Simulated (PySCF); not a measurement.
Isomers of C10H9N.

All values: PBE0/pcSseg-1 (PySCF) at GFN2-xTB geometries, gas phase, one conformer each.

(1) Rank by the lowest Hirshfeld charge on any atom, lowest value first.
A. 3-methylquinoline (`CC1=CC2=CC=CC=C2N=C1`)
B. `[CH2:1]=[CH:2][c:3]1[cH:4][cH:5][c:6]2[cH:7][cH:8][cH:9][n:10]2[cH:11]1` with C1–C2–C3–C4 0°
C. `[N:1]#[C:2]/[CH:3]=[CH:4]\[C@:5]12[CH:6]=[CH:7][C@H:8]([CH:9]=[CH:10]1)[CH2:11]2` with C3–C4–C5–C6 61°
D. `[CH2:1]=[CH:2][CH2:3][C@H:4]([CH3:5])[C:6]#[C:7][C:8]#[C:9][C:10]#[N:11]` with C1–C2–C3–C4 117°, C2–C3–C4–C5 -174°
E. `[CH2:1]=[C:2]([CH3:3])[C:4]1=[CH:5][CH:6]=[C:7]([C:8]#[N:9])[C:10]1=[CH2:11]` with C1–C2–C4–C5 -143°
F. `[CH2:1]=[N:2][c:3]1[cH:4][cH:5][cH:6][c:7]([C:8]#[C:9][CH3:10])[cH:11]1` with C1–N2–C3–C4 137°

(2) Rank by HOMO–LUMO gap, highest first.
A. `[CH2:1]=[CH:2][CH2:3][C@H:4]([CH3:5])[C:6]#[C:7][C:8]#[C:9][C:10]#[N:11]` with C1–C2–C3–C4 117°, C2–C3–C4–C5 -174°
B. `[CH2:1]=[C:2]([CH3:3])[C:4]1=[CH:5][CH:6]=[C:7]([C:8]#[N:9])[C:10]1=[CH2:11]` with C1–C2–C4–C5 -143°
C. `[CH2:1]=[CH:2][c:3]1[cH:4][cH:5][c:6]2[cH:7][cH:8][cH:9][n:10]2[cH:11]1` with C1–C2–C3–C4 0°
D. 3-methylquinoline, `Cc1cnc2ccccc2c1`

(3) Rank by HOMO energy, lowest first.
A. `[N:1]#[C:2]/[CH:3]=[CH:4]\[C@:5]12[CH:6]=[CH:7][C@H:8]([CH:9]=[CH:10]1)[CH2:11]2` with C3–C4–C5–C6 61°
B. `[CH2:1]=[N:2][c:3]1[cH:4][cH:5][cH:6][c:7]([C:8]#[C:9][CH3:10])[cH:11]1` with C1–N2–C3–C4 137°
C. `[CH2:1]=[CH:2][c:3]1[cH:4][cH:5][c:6]2[cH:7][cH:8][cH:9][n:10]2[cH:11]1` with C1–C2–C3–C4 0°
D. `[CH2:1]=[CH:2][CH2:3][C@H:4]([CH3:5])[C:6]#[C:7][C:8]#[C:9][C:10]#[N:11]` with C1–C2–C3–C4 117°, C2–C3–C4–C5 -174°
E. `[CH2:1]=[C:2]([CH3:3])[C:4]1=[CH:5][CH:6]=[C:7]([C:8]#[N:9])[C:10]1=[CH2:11]` with C1–C2–C4–C5 -143°
F. `[cH:1]1[cH:2][cH:3][c:4](-[n:5]2[cH:6][cH:7][cH:8][cH:9]2)[cH:10][cH:11]1` with C3–C4–N5–C6 147° (N-phenylpyrrole)

## Answers

(1) E (-0.230 e), C (-0.214 e), D (-0.185 e), A (-0.160 e), F (-0.132 e), B (-0.104 e).

(2) A (5.59 eV), D (5.23 eV), C (4.61 eV), B (3.72 eV).

(3) D (-7.71 eV), A (-6.72 eV), E (-6.57 eV), B (-6.43 eV), F (-6.28 eV), C (-5.57 eV).

All values together:

| SMILES | μ (D) | HOMO (eV) | LUMO (eV) | lowest IAO charge (e) | highest IAO charge (e) | lowest Hirshfeld charge (e) | highest Hirshfeld charge (e) |
| --- | --- | --- | --- | --- | --- | --- | --- |
| N#C/C=C\[C@]12C=C[C@H](C=C1)C2 | 3.96 | -6.72 | -1.55 | -0.240 (N) | +0.184 (H) | -0.214 (N) | +0.082 (C) |
| C=Nc1cccc(C#CC)c1 | 1.91 | -6.43 | -1.18 | -0.435 (C) | +0.172 (H) | -0.132 (N) | +0.061 (H) |
| C=C(C)C1=CC=C(C#N)C1=C | 4.97 | -6.57 | -2.85 | -0.422 (C) | +0.176 (H) | -0.230 (N) | +0.068 (C/H) |
| Cc1cnc2ccccc2c1 | 2.26 | -6.73 | -1.50 | -0.427 (C) | +0.167 (H) | -0.160 (N) | +0.053 (H) |
| c1ccc(-n2cccc2)cc1 | 1.49 | -6.28 | -0.61 | -0.215 (C) | +0.159 (H) | -0.096 (C) | +0.055 (C/H) |
| C=Cc1ccc2cccn2c1 | 0.81 | -5.57 | -0.96 | -0.323 (C) | +0.165 (H) | -0.104 (C) | +0.061 (H) |
| C#C/C=C/C(=C/C)/C=C/C#N | 4.85 | -6.64 | -2.10 | -0.428 (C) | +0.205 (H) | -0.222 (N) | +0.093 (H) |
| C=CC[C@H](C)C#CC#CC#N | 6.54 | -7.71 | -2.12 | -0.409 (C) | +0.170 (H) | -0.185 (N) | +0.082 (C) |

Conformers: `[N:1]#[C:2]/[CH:3]=[CH:4]\[C@:5]12[CH:6]=[CH:7][C@H:8]([CH:9]=[CH:10]1)[CH2:11]2` with C3–C4–C5–C6 61°; `[CH2:1]=[N:2][c:3]1[cH:4][cH:5][cH:6][c:7]([C:8]#[C:9][CH3:10])[cH:11]1` with C1–N2–C3–C4 137°; `[CH2:1]=[C:2]([CH3:3])[C:4]1=[CH:5][CH:6]=[C:7]([C:8]#[N:9])[C:10]1=[CH2:11]` with C1–C2–C4–C5 -143°; `[cH:1]1[cH:2][cH:3][c:4](-[n:5]2[cH:6][cH:7][cH:8][cH:9]2)[cH:10][cH:11]1` with C3–C4–N5–C6 147°; `[CH2:1]=[CH:2][c:3]1[cH:4][cH:5][c:6]2[cH:7][cH:8][cH:9][n:10]2[cH:11]1` with C1–C2–C3–C4 0°; `[CH:1]#[C:2]/[CH:3]=[CH:4]/[C:5](=[CH:6]/[CH3:7])/[CH:8]=[CH:9]/[C:10]#[N:11]` with C3–C4–C5–C6 -160°, C4–C5–C8–C9 40°; `[CH2:1]=[CH:2][CH2:3][C@H:4]([CH3:5])[C:6]#[C:7][C:8]#[C:9][C:10]#[N:11]` with C1–C2–C3–C4 117°, C2–C3–C4–C5 -174°.

Timing: 8 timed runs behind this (PBE0/pcSseg-1 NMR shielding; inputs of 20 atoms) needed 42 s to 2.1 min of wall time each (median 50 s), on one thread of Intel Xeon at 2.5 GHz (where recorded). Some hosts were shared, so the times are rough.
